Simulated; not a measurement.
# Energy of Mo in a hypothetical diamond structure (space group No. 227) less that of bcc Mo, by level of theory

No measured value is used here.

```json
[
 {"level (code)": "PBE", "value (meV/atom)": "2233"},
 {"level (code)": "PBEsol", "value (meV/atom)": "2387"},
 {"level (code)": "PBE-D3(BJ)", "value (meV/atom)": "2201"},
 {"level (code)": "r²SCAN", "value (meV/atom)": "[?]"}
]
```

Some entries are withheld; supply them.


- r²SCAN, value (meV/atom): 2346

Each level is taken at its own relaxed cell. The program's density-functional and Hartree–Fock values are scalar-relativistic unless marked +SOC, with PAW data made under PBE.
